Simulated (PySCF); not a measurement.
Isomers of C5H14N2, mass 102.116 u with the commonest isotopes. Computed with PBE0/pcSseg-1 in PySCF (dipole) on a GFN2-xTB geometry, gas phase. One conformer each, none proved a minimum here; rigid rotors.

Task: Order these by rotational constant B, smallest first.
A. `[CH3:1][CH2:2][N:3]([NH2:4])[CH:5]([CH3:6])[CH3:7]` with C1–C2–N3–N4 165°, C2–N3–N4–H 44° and -75°, C2–N3–C5–C6 -73°
B. `[CH3:1][N:2]([CH3:3])[CH2:4][N:5]([CH3:6])[CH3:7]` with C1–N2–C4–N5 64°, N2–C4–N5–C6 -170° (N,N,N',N'-tetramethylmethanediamine)
C. `[CH3:1][CH:2]([CH3:3])[CH2:4][N:5]([CH3:6])[NH2:7]` with C1–C2–C4–N5 -57°, C2–C4–N5–C6 -79°, C4–N5–N7–H -162° and 79°
D. `[CH3:1][NH:2][NH:3][C:4]([CH3:5])([CH3:6])[CH3:7]` with C1–N2–N3–C4 152°
E. `[CH3:1][N:2]([CH3:3])[CH2:4][CH2:5][CH2:6][NH2:7]` with C1–N2–C4–C5 70°, N2–C4–C5–C6 168°, C4–C5–C6–N7 173°, C5–C6–N7–H 61° and 180°

Result: E (1048 MHz), C (1427 MHz), B (1527 MHz), D (1588 MHz), A (1856 MHz).

Task: Order these by dipole moment, largest first.
A. `[CH3:1][N:2]([CH3:3])[CH2:4][N:5]([CH3:6])[CH3:7]` with C1–N2–C4–N5 64°, N2–C4–N5–C6 -170°
B. `[CH3:1][CH:2]([CH3:3])[CH2:4][N:5]([CH3:6])[NH2:7]` with C1–C2–C4–N5 -57°, C2–C4–N5–C6 -79°, C4–N5–N7–H -162° and 79°
C. `[CH3:1][NH:2][NH:3][C:4]([CH3:5])([CH3:6])[CH3:7]` with C1–N2–N3–C4 152°
D. `[CH3:1][N:2]([CH3:3])[CH2:4][CH2:5][CH2:6][NH2:7]` with C1–N2–C4–C5 70°, N2–C4–C5–C6 168°, C4–C5–C6–N7 173°, C5–C6–N7–H 61° and 180°

Result: B (1.73 D), C (1.55 D), D (1.15 D), A (0.71 D).

Task: Order these by rotational constant C, largest first.
A. `[CH3:1][N:2]([CH3:3])[CH2:4][N:5]([CH3:6])[CH3:7]` with C1–N2–C4–N5 64°, N2–C4–N5–C6 -170°
B. `[CH3:1][CH:2]([CH3:3])[CH2:4][N:5]([CH3:6])[NH2:7]` with C1–C2–C4–N5 -57°, C2–C4–N5–C6 -79°, C4–N5–N7–H -162° and 79°
C. `[CH3:1][N:2]([CH3:3])[CH2:4][CH2:5][CH2:6][NH2:7]` with C1–N2–C4–C5 70°, N2–C4–C5–C6 168°, C4–C5–C6–N7 173°, C5–C6–N7–H 61° and 180° (N,N-dimethyl-1,3-propanediamine)
D. `[CH3:1][NH:2][NH:3][C:4]([CH3:5])([CH3:6])[CH3:7]` with C1–N2–N3–C4 152°
E. `[CH3:1][CH2:2][N:3]([NH2:4])[CH:5]([CH3:6])[CH3:7]` with C1–C2–N3–N4 165°, C2–N3–N4–H 44° and -75°, C2–N3–C5–C6 -73°

Result: E (1668 MHz), D (1562 MHz), A (1508 MHz), B (1414 MHz), C (956.3 MHz).

| SMILES | point group | Ia (u·Å²) | Ib (u·Å²) | Ic (u·Å²) | κ | μa (D) | μb (D) | μc (D) |
| --- | --- | --- | --- | --- | --- | --- | --- | --- |
| CC(C)CN(C)N | C1 | 114.80 | 354.14 | 357.38 | -0.99 | 1.05 | 0.79 | 1.12 |
| CCN(N)C(C)C | C1 | 150.89 | 272.36 | 302.99 | -0.78 | 1.25 | 0.22 | 1.02 |
| CN(C)CCCN | C1 | 74.27 | 482.31 | 528.47 | -0.97 | 0.10 | 1.14 | 0.15 |
| CN(C)CN(C)C | C2 | 108.79 | 330.86 | 335.22 | -0.99 | 0.00 | 0.71 | 0.00 |
| CNNC(C)(C)C | C1 | 121.01 | 318.16 | 323.56 | -0.98 | 0.24 | 0.79 | 1.31 |

Cost: 5 timed runs behind this (PBE0/pcSseg-1 NMR shielding; inputs of 21 atoms) needed 31 to 86 s of wall time each (median 46 s), on one thread (processor not recorded).
